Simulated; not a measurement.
# O3 (ozone): a chain of runs

Aim: a geometry optimisation (singlet O3, HSE06/pcseg-1), then vibrational wavenumbers (singlet O3, HSE06/pcseg-1), then a single-point energy (singlet O3, PBEsol-D3(BJ)-ATM/def2-SVP), then the energy (doublet [O3]+, UPBEsol-D3(BJ)-ATM/def2-SVP), then a structure relaxation (doublet [O3]+, UHSE06/pcseg-1) of O3. 

The results are computed with an electronic-structure code.

9 further runs of the same task are left out: 8 for a known fault of the program, 1 that didn't finish.

## 1. Starting point

O3: 3 atoms, total charge 0, spin state singlet. SMILES: `O=[O+][O-]`. All atoms were displaced at random from a relaxed shape. The run starts from this shape.

Bond lengths: O1–O2 1.300 Å, O2–O3 1.236 Å. Angles: O1–O2–O3 119.3°.

## 2. A geometry optimisation at HSE06/pcseg-1 (run 1)

Input file job.yaml:

```yaml
basis:
  gaussian: {orbitals: pcseg-1.json}
crystal:
  periodic: [false, false, false]
  atoms:
    - {symbol: O, position_ang: [0.868138, -0.544105, 0.424312]}
    - {symbol: O, position_ang: [-0.222169, -0.264010, -0.226288]}
    - {symbol: O, position_ang: [-0.608211, 0.908742, -0.282018]}
magnetization: {spin_polarized: false}
hamiltonian: {xc: {name: HSE06}}
relax: {}
```

The basis set pcseg-1 is read from a file made from the Basis Set Exchange's data (not shown).

The run is started by

```sh
$ dft run job.yaml --threads 1 --pin off --max-ram 2610MiB --events-out events.jsonl --progress --plain --runs-dir runs
```

The program printed:

```text
Warning: RAYON_NUM_THREADS=1 ignored (pool sized by the plan → 1); use --threads N
The last accepted step is kept in runs//last_step.txt (removed where the run ends without a failure and the disk answers)
Functional definition: HSE06
  name "HSE06"
  parameter a = 0.25
  parameter omega = 0.11/bohr
  exchange = pbe_x - a*pbe_x_sr(omega) + a*exact_x_sr(omega)
  correlation = pbe_c
422 factors; integrals over basis functions are off by at most 7.6e-5 eV
37 factors; integrals over basis functions are off by at most 3.0e-7 eV
mean field evaluation 1: about -6122.2425 eV, gradient 4.7e1 eV
mean field evaluation 2: about -6104.6977 eV, gradient 1.1e2 eV
mean field evaluation 4: about -6125.5133 eV, gradient 1.1e1 eV
mean field evaluation 8: about -6125.7158 eV, gradient 3.5e-2 eV
mean field evaluation 16: about -6125.7158 eV, gradient 2.1e-5 eV
mean field -6125.71581364 eV, -225.1159039919 hartree, gradient 2.1e-5 eV, S^2 0.000000; 0 other end points of the search recorded, 0 dependent functions left out
the calculation of the forces begins
reference -6125.71582307 eV, -225.1159043385 hartree; 12, 12 occupied and 30, 30 virtual orbitals, 422 factors
relax step   1: F+E_penalty+E_count = -6125.71581364 eV  Δ(F+E_penalty+E_count) = +0.000e0 eV  max|allowed force component| = 1.801e0 eV/Å  Δτ_max = 0.0000 Å  (27 SCF iters, accepted)
these checks for a lower state are left out or cut short: starts, cluster_reference, orbital_swaps, neighbouring_geometries, increment
422 factors; integrals over basis functions are off by at most 7.2e-5 eV
37 factors; integrals over basis functions are off by at most 3.0e-7 eV
mean field -6125.76435197 eV, -225.1176877426 hartree, gradient 2.4e-5 eV, S^2 0.000000; 0 other end points of the search recorded, 0 dependent functions left out
the calculation of the forces begins
reference -6125.76436137 eV, -225.1176880882 hartree; 12, 12 occupied and 30, 30 virtual orbitals, 422 factors
relax step   2: F+E_penalty+E_count = -6125.76435197 eV  Δ(F+E_penalty+E_count) = -4.854e-2 eV  max|allowed force component| = 1.018e0 eV/Å  Δτ_max = 0.0218 Å  (26 SCF iters, accepted)
these checks for a lower state are left out or cut short: starts, cluster_reference, orbital_swaps, neighbouring_geometries, increment
422 factors; integrals over basis functions are off by at most 7.1e-5 eV
37 factors; integrals over basis functions are off by at most 3.0e-7 eV
mean field -6125.78303408 eV, -225.1183742977 hartree, gradient 3.1e-5 eV, S^2 0.000000; 0 other end points of the search recorded, 0 dependent functions left out
the calculation of the forces begins
reference -6125.78304347 eV, -225.1183746425 hartree; 12, 12 occupied and 30, 30 virtual orbitals, 422 factors
relax step   3: F+E_penalty+E_count = -6125.78303408 eV  Δ(F+E_penalty+E_count) = -1.868e-2 eV  max|allowed force component| = 1.934e-1 eV/Å  Δτ_max = 0.0205 Å  (25 SCF iters, accepted)
these checks for a lower state are left out or cut short: starts, cluster_reference, orbital_swaps, neighbouring_geometries, increment
422 factors; integrals over basis functions are off by at most 7.2e-5 eV
37 factors; integrals over basis functions are off by at most 3.0e-7 eV
mean field evaluation 32: about -6125.7837 eV, gradient 9.3e-6 eV
mean field -6125.78374060 eV, -225.1184002617 hartree, gradient 2.0e-5 eV, S^2 0.000000; 0 other end points of the search recorded, 0 dependent functions left out
the calculation of the forces begins
reference -6125.78374999 eV, -225.1184006068 hartree; 12, 12 occupied and 30, 30 virtual orbitals, 422 factors
relax step   4: F+E_penalty+E_count = -6125.78374060 eV  Δ(F+E_penalty+E_count) = -7.065e-4 eV  max|allowed force component| = 4.786e-2 eV/Å  Δτ_max = 0.0050 Å  (27 SCF iters, accepted)
these checks for a lower state are left out or cut short: starts, cluster_reference, orbital_swaps, neighbouring_geometries, increment
422 factors; integrals over basis functions are off by at most 7.1e-5 eV
37 factors; integrals over basis functions are off by at most 3.0e-7 eV
mean field -6125.78380549 eV, -225.1184026464 hartree, gradient 2.3e-5 eV, S^2 0.000000; 0 other end points of the search recorded, 0 dependent functions left out
the calculation of the forces begins
reference -6125.78381488 eV, -225.1184029914 hartree; 12, 12 occupied and 30, 30 virtual orbitals, 422 factors
relax step   5: F+E_penalty+E_count = -6125.78380549 eV  Δ(F+E_penalty+E_count) = -6.489e-5 eV  max|allowed force component| = 1.641e-3 eV/Å  Δτ_max = 0.0012 Å  (24 SCF iters, accepted)
422 factors; integrals over basis functions are off by at most 7.1e-5 eV
37 factors; integrals over basis functions are off by at most 3.0e-7 eV
mean field -6125.78380549 eV, -225.1184026464 hartree, gradient 2.3e-5 eV, S^2 0.000000; 1 other end points of the search recorded, 0 dependent functions left out
the calculation of the forces begins
reference -6125.78381488 eV, -225.1184029914 hartree; 12, 12 occupied and 30, 30 virtual orbitals, 422 factors
Total energy: -6125.78381488 eV, -225.1184029914 hartree
Atom 0 at     0.839583    -0.523937     0.409360 Å, force    -0.000425    -0.000732    -0.000390 eV/Å
Atom 1 at    -0.207453    -0.279078    -0.219343 Å, force     0.000863     0.001641     0.000818 eV/Å
Atom 2 at    -0.594372     0.903642    -0.274011 Å, force    -0.000438    -0.000910    -0.000428 eV/Å
Dipole moment:    -0.066975    -0.095162    -0.058242 e Å
```

It took 3.9 s on 1 thread of Arm Neoverse V1, shared host.

Step by step:

```csv
step,energy from the first frame kept (eV),largest force (eV/Å)
1,0.0000,2.2105
2,-0.0485,1.2738
3,-0.0672,0.2490
4,-0.0679,0.0633
5,-0.0680,0.0020
```

After the run. Bond lengths: O1–O2 1.246 Å, O2–O3 1.246 Å. Angles: O1–O2–O3 118.0°.

## 3. The harmonic vibrations at HSE06/pcseg-1 (run 2)

Input file run.yaml:

```yaml
crystal:
  periodic: [false, false, false]
  atoms:
    - {symbol: O, position_ang: [0.839583, -0.523937, 0.409360]}
    - {symbol: O, position_ang: [-0.207453, -0.279078, -0.219343]}
    - {symbol: O, position_ang: [-0.594372, 0.903642, -0.274011]}
basis:
  gaussian: {orbitals: pcseg-1.json}
hamiltonian: {xc: hse06}
phonons: {amplitude: 0.001}
```

The basis set pcseg-1 is read from a file made from the Basis Set Exchange's data (not shown).

The run is started by

```sh
$ dft run run.yaml --threads 1 --pin off --max-ram 2610MiB --events-out events.jsonl --progress --plain --runs-dir runs
```

The program printed:

```text
Warning: RAYON_NUM_THREADS=1 ignored (pool sized by the plan → 1); use --threads N
Functional definition: HSE06
  name "HSE06"
  parameter a = 0.25
  parameter omega = 0.11/bohr
  exchange = pbe_x - a*pbe_x_sr(omega) + a*exact_x_sr(omega)
  correlation = pbe_c
421 factors; integrals over basis functions are off by at most 8.7e-5 eV
37 factors; integrals over basis functions are off by at most 3.0e-7 eV
mean field evaluation 1: about -6122.4797 eV, gradient 4.6e1 eV
mean field evaluation 2: about -6112.5771 eV, gradient 9.2e1 eV
mean field evaluation 4: about -6125.7804 eV, gradient 1.5e0 eV
mean field evaluation 8: about -6125.7838 eV, gradient 2.2e-2 eV
mean field evaluation 16: about -6125.7838 eV, gradient 1.1e-5 eV
mean field -6125.78380734 eV, -225.1184027145 hartree, gradient 1.1e-5 eV, S^2 0.000000; 0 other end points of the search recorded, 0 dependent functions left out
the calculation of the forces begins
reference -6125.78381673 eV, -225.1184030596 hartree; 12, 12 occupied and 30, 30 virtual orbitals, 421 factors
these checks for a lower state are left out or cut short: stability, starts, cluster_reference, orbital_swaps, neighbouring_geometries, increment
421 factors; integrals over basis functions are off by at most 8.7e-5 eV
37 factors; integrals over basis functions are off by at most 3.0e-7 eV
mean field -6125.78378241 eV, -225.1184017981 hartree, gradient 2.6e-6 eV, S^2 0.000000; 0 other end points of the search recorded, 0 dependent functions left out
the calculation of the forces begins
reference -6125.78379180 eV, -225.1184021433 hartree; 12, 12 occupied and 30, 30 virtual orbitals, 421 factors
these checks for a lower state are left out or cut short: stability, starts, cluster_reference, orbital_swaps, neighbouring_geometries, increment
421 factors; integrals over basis functions are off by at most 8.7e-5 eV
37 factors; integrals over basis functions are off by at most 3.0e-7 eV
mean field -6125.78378342 eV, -225.1184018354 hartree, gradient 7.3e-7 eV, S^2 0.000000; 0 other end points of the search recorded, 0 dependent functions left out
the calculation of the forces begins
reference -6125.78379281 eV, -225.1184021805 hartree; 12, 12 occupied and 30, 30 virtual orbitals, 421 factors
these checks for a lower state are left out or cut short: stability, starts, cluster_reference, orbital_swaps, neighbouring_geometries, increment
421 factors; integrals over basis functions are off by at most 8.7e-5 eV
37 factors; integrals over basis functions are off by at most 3.0e-7 eV
mean field evaluation 32: about -6125.7838 eV, gradient 6.0e-2 eV
mean field -6125.78380485 eV, -225.1184026227 hartree, gradient 1.1e-6 eV, S^2 0.000000; 0 other end points of the search recorded, 0 dependent functions left out
the calculation of the forces begins
reference -6125.78381424 eV, -225.1184029679 hartree; 12, 12 occupied and 30, 30 virtual orbitals, 421 factors
these checks for a lower state are left out or cut short: stability, starts, cluster_reference, orbital_swaps, neighbouring_geometries, increment
421 factors; integrals over basis functions are off by at most 8.7e-5 eV
37 factors; integrals over basis functions are off by at most 3.0e-7 eV
mean field -6125.78380383 eV, -225.1184025852 hartree, gradient 1.4e-6 eV, S^2 0.000000; 0 other end points of the search recorded, 0 dependent functions left out
the calculation of the forces begins
reference -6125.78381322 eV, -225.1184029303 hartree; 12, 12 occupied and 30, 30 virtual orbitals, 421 factors
these checks for a lower state are left out or cut short: stability, starts, cluster_reference, orbital_swaps, neighbouring_geometries, increment
421 factors; integrals over basis functions are off by at most 8.7e-5 eV
37 factors; integrals over basis functions are off by at most 3.0e-7 eV
mean field -6125.78378984 eV, -225.1184020714 hartree, gradient 7.5e-7 eV, S^2 0.000000; 0 other end points of the search recorded, 0 dependent functions left out
the calculation of the forces begins
reference -6125.78379924 eV, -225.1184024166 hartree; 12, 12 occupied and 30, 30 virtual orbitals, 421 factors
these checks for a lower state are left out or cut short: stability, starts, cluster_reference, orbital_swaps, neighbouring_geometries, increment
421 factors; integrals over basis functions are off by at most 8.7e-5 eV
37 factors; integrals over basis functions are off by at most 3.0e-7 eV
mean field -6125.78378786 eV, -225.1184019984 hartree, gradient 4.8e-7 eV, S^2 0.000000; 0 other end points of the search recorded, 0 dependent functions left out
the calculation of the forces begins
reference -6125.78379725 eV, -225.1184023435 hartree; 12, 12 occupied and 30, 30 virtual orbitals, 421 factors
Total energy: -6125.78381673 eV, -225.1184030596 hartree
Atom 0 at     0.839583    -0.523937     0.409360 Å, force    -0.000519    -0.000695    -0.000445 eV/Å
Atom 1 at    -0.207453    -0.279078    -0.219343 Å, force     0.001003     0.001425     0.000873 eV/Å
Atom 2 at    -0.594372     0.903642    -0.274011 Å, force    -0.000484    -0.000730    -0.000428 eV/Å
Dipole moment:    -0.066979    -0.095159    -0.058244 e Å
Vibrations: 774.55 1279.01 1311.29 cm⁻¹, zero-point energy 0.208594 eV
```

Run time: 3.6 s. Hardware: 1 thread of Arm Neoverse V1, shared host.

## 4. A single-point energy at PBEsol-D3(BJ)-ATM/def2-SVP (run 3)

Input file input.yaml:

```yaml
crystal:
  periodic: [false, false, false]
  atoms:
    - {symbol: O, position_ang: [0.839583, -0.523937, 0.409360]}
    - {symbol: O, position_ang: [-0.207453, -0.279078, -0.219343]}
    - {symbol: O, position_ang: [-0.594372, 0.903642, -0.274011]}
basis:
  gaussian:
    orbitals: def2-SVP
hamiltonian:
  xc: pbesol
  dispersion: d3bjatm
output: {orbitals: {seedname: orbitals}}
```

The run is started by

```sh
$ dft run input.yaml --threads 1 --pin off --max-ram 2610MiB --events-out events.jsonl --progress --plain --runs-dir runs
```

The program printed:

```text
Warning: RAYON_NUM_THREADS=1 ignored (pool sized by the plan → 1); use --threads N
Functional definition: PBEsol
  name "PBEsol"
  exchange = pbesol_x
  correlation = pbesol_c
429 factors; their error is unknown
mean field evaluation 1: about -6099.9360 eV, gradient 5.0e1 eV
mean field evaluation 2: about -6082.6721 eV, gradient 1.1e2 eV
mean field evaluation 4: about -6103.9204 eV, gradient 2.5e0 eV
mean field evaluation 8: about -6103.9137 eV, gradient 8.3e-2 eV
mean field -6103.91375290 eV, -224.3146930379 hartree, gradient 5.4e-6 eV, S^2 0.000000; 0 other end points of the search recorded, 0 dependent functions left out
reference -6103.91376187 eV, -224.3146933674 hartree; 12, 12 occupied and 30, 30 virtual orbitals, 429 factors
Total energy: -6103.91988456 eV, -224.3149183721 hartree
```

Wall time 0.42 s (1 thread of Arm Neoverse V1, shared host).

## 5. The doublet cation: a single-point energy at UPBEsol-D3(BJ)-ATM/def2-SVP (run 4)

Changes to input.yaml since step 4:

```diff
@@ -9,2 +9,6 @@
     orbitals: def2-SVP
+total_charge: 1
+magnetization:
+  spin_polarized: true
+  initial_magnetization: 1
 hamiltonian:
@@ -12,2 +16 @@
   dispersion: d3bjatm
-output: {orbitals: {seedname: orbitals}}
```

The run is started by

```sh
$ dft run input.yaml --threads 1 --pin off --max-ram 2610MiB --events-out events.jsonl --progress --plain --runs-dir runs
```

The program printed:

```text
Warning: RAYON_NUM_THREADS=1 ignored (pool sized by the plan → 1); use --threads N
Functional definition: PBEsol
  name "PBEsol"
  exchange = pbesol_x
  correlation = pbesol_c
429 factors; their error is unknown
mean field evaluation 1: about -6089.3921 eV, gradient 2.5e1 eV
mean field evaluation 2: about -6083.7159 eV, gradient 4.7e1 eV
mean field evaluation 4: about -6091.5421 eV, gradient 1.3e0 eV
mean field evaluation 8: about -6091.5495 eV, gradient 1.4e-1 eV
mean field evaluation 16: about -6091.5320 eV, gradient 3.5e-4 eV
mean field evaluation 32: about -6090.1157 eV, gradient 2.5e-1 eV
mean field evaluation 64: about -6091.4761 eV, gradient 3.6e0 eV
mean field -6091.53203794 eV, -223.8596734056 hartree, gradient 2.4e-6 eV, S^2 0.752452; 9 other end points of the search recorded, 0 dependent functions left out
reference -6091.53204913 eV, -223.8596738167 hartree; 12, 11 occupied and 30, 31 virtual orbitals, 429 factors
Total energy: -6091.53817182 eV, -223.8598988213 hartree
```

Wall time 3.9 s (1 thread of Arm Neoverse V1, shared host).

(Part 1 of 2 ends here.)
